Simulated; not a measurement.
## Which isomer of AlH2O gives these data?

These gas-phase data were calculated for one isomer of AlH2O at PBE0-D4/def2-TZVP (harmonic, unscaled wavenumbers; equilibrium rotational constants with average atomic masses):

| Quantity | Value |
| --- | --- |
| rotational constants | 200.2, 15.03, 13.98 GHz |
| all wavenumbers above 1500 cm⁻¹ | 3934, 1777 |
| dipole moment | 0.83 D (PBE0/def2-TZVPD) |

Candidates:

(1) `[OH][AlH]`, a doublet
(2) `[O][AlH2]`, a doublet

Question: Which candidate do the data belong to?

Answer: Candidate (1). The band at 3934 cm⁻¹ lies where the O–H stretch is expected; (2) has no mode between 3300 and 4000 cm⁻¹.

The same quantities for all candidates:

```
     rotational constants (GHz)  wavenumbers above 1500 cm⁻¹  dipole (D)  E above the lowest, PBE0-D4/def2-TZVP (kcal/mol)
(1)         200.2, 15.03, 13.98                   3934, 1777        0.83                                               0.0
(2)          124.2, 15.14, 13.5                   1961, 1947        1.80                                              36.8
```

Harmonic stretches to hydrogen usually lie a few per cent above observed fundamentals. Each candidate is one conformer. Open shells are spin-unrestricted. Programs: an electronic-structure code.

Timing: 6 timed runs behind this (inputs of 4 atoms) took 5.1 to 46 s of wall time each (median 24 s), on one thread of Arm Neoverse N1. Launch command: `dft run input.yaml --threads 1 --pin off --max-ram 2610MiB --events-out events.jsonl --progress --plain --runs-dir runs`. The hosts were shared with other jobs. The program was a development build.
